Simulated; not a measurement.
**Molecular dynamics, step by step**

C$_{2}$H$_{6}$N$_{2}$ (SMILES CN.C#N), singlet, PBE0-D4/def2-SVP. Settings (timestep in fs, temperature in K, friction in 1/fs; T counts 30 degrees of freedom, while the starting velocities carry no drift of the centre of mass, so T starts below the set value):

```yaml
hamiltonian: {xc: pbe0, dispersion: d4}
md: {n_steps: 40, timestep: 0.75, temperature: 700, ensemble: nvt_langevin, seed: 800, friction: 0.002, initial_velocities: maxwell_boltzmann}
```

Start (the SMILES describes the start alone):

```
10
angstrom
C 0.4282 0.1336 -1.2562
N -0.7812 0.0135 -0.4496
H 0.2477 0.2278 -2.3335
H 1.0597 -0.7418 -1.0932
H 0.9950 1.0075 -0.9295
H -1.3198 -0.7957 -0.7340
H -1.3795 0.8198 -0.5828
C 0.2422 -0.2204 2.4440
N 0.6892 -0.3024 3.4977
H -0.1815 -0.1420 1.4370
```

```
step  time (fs)  potential energy less the start (meV)  kinetic energy (meV)  T (K)
   0       0.00                                    0.0                 814.3    630
   2       1.50                                   40.1                 782.0    605
   4       3.00                                   95.1                 721.7    558
   6       4.50                                  127.7                 685.1    530
   8       6.00                                  152.9                 666.2    515
  10       7.50                                  161.6                 642.9    497
  12       9.00                                  140.5                 677.3    524
  14      10.50                                  103.0                 716.1    554
  16      12.00                                   84.4                 732.9    567
  18      13.50                                   79.5                 726.4    562
  20      15.00                                   90.4                 722.5    559
  22      16.50                                  124.2                 677.1    524
  24      18.00                                  135.8                 647.6    501
  26      19.50                                  137.3                 625.1    484
  28      21.00                                  164.5                 619.7    479
  30      22.50                                  196.9                 601.1    465
  32      24.00                                  213.5                 585.0    453
  34      25.50                                  217.9                 594.3    460
  36      27.00                                  193.9                 609.8    472
  38      28.50                                  140.3                 676.0    523
  40      30.00                                  118.5                 712.4    551
```

Step 22, positions (Å) and forces (eV/Å):

```csv
atom,x,y,z,Fx,Fy,Fz
C1,0.319,-0.127,-1.178,0.155,-0.755,-0.089
N2,-0.870,0.108,-0.337,1.339,0.359,-0.789
H3,0.199,-0.102,-2.286,-0.454,0.351,0.285
H4,0.673,-1.179,-1.032,0.059,0.707,0.370
H5,1.125,0.589,-0.932,-0.079,-0.246,0.086
H6,-1.438,-0.714,-0.373,-0.789,-0.470,-0.086
H7,-1.387,0.894,-0.717,-0.322,0.054,0.099
C8,0.248,-0.076,2.398,-0.919,0.466,-1.476
N9,0.824,-0.254,3.366,1.042,-0.390,1.785
H10,-0.282,0.120,1.448,-0.031,-0.078,-0.186
```

Step 30, positions (Å) and forces (eV/Å):

| atom | x | y | z | Fx | Fy | Fz |
| --- | --- | --- | --- | --- | --- | --- |
| C1 | 0.273 | -0.214 | -1.170 | -0.589 | -0.065 | 1.536 |
| N2 | -0.890 | 0.129 | -0.296 | -0.655 | 0.044 | -1.296 |
| H3 | 0.166 | -0.197 | -2.259 | -0.403 | 0.194 | -0.210 |
| H4 | 0.495 | -1.234 | -0.865 | 0.398 | -0.473 | -0.218 |
| H5 | 1.161 | 0.367 | -0.878 | -0.144 | 0.243 | -0.091 |
| H6 | -1.562 | -0.657 | -0.301 | 0.515 | 0.261 | 0.016 |
| H7 | -1.478 | 0.898 | -0.658 | 0.678 | -0.128 | 0.078 |
| C8 | 0.247 | -0.028 | 2.367 | 0.586 | 0.158 | 1.385 |
| N9 | 0.872 | -0.244 | 3.329 | -0.678 | 0.115 | -1.155 |
| H10 | -0.351 | 0.240 | 1.462 | 0.294 | -0.350 | -0.047 |

Step 34, positions (Å) and forces (eV/Å):

```
atom       x       y       z      Fx      Fy      Fz
  C1   0.244  -0.260  -1.151  -0.768  -0.314   1.483
  N2  -0.906   0.140  -0.287   0.651   0.060  -0.689
  H3   0.099  -0.210  -2.249  -0.071  -0.113   0.291
  H4   0.452  -1.282  -0.783   0.097  -0.049  -0.735
  H5   1.153   0.275  -0.851  -0.019   0.491  -0.182
  H6  -1.577  -0.609  -0.252  -0.274  -0.592   0.016
  H7  -1.459   0.917  -0.618   0.173   0.604  -0.369
  C8   0.246  -0.004   2.363   0.736   0.111   1.394
  N9   0.895  -0.239   3.308  -0.913   0.215  -1.373
 H10  -0.357   0.270   1.450   0.387  -0.413   0.164
```

Last step (40):

```csv
atom,x (Å),y (Å),z (Å)
C1,0.1910,-0.3307,-1.0988
N2,-0.9274,0.1541,-0.2802
H3,0.0219,-0.2476,-2.1877
H4,0.3933,-1.3636,-0.7735
H5,1.1433,0.1954,-0.8427
H6,-1.6337,-0.5919,-0.1799
H7,-1.3819,1.0154,-0.6113
C8,0.2469,0.0287,2.3768
N9,0.9247,-0.2310,3.2657
H10,-0.3198,0.2378,1.4492
```

The run took about 26 s on 4 CPU threads of an Arm Neoverse V2 (shared host).
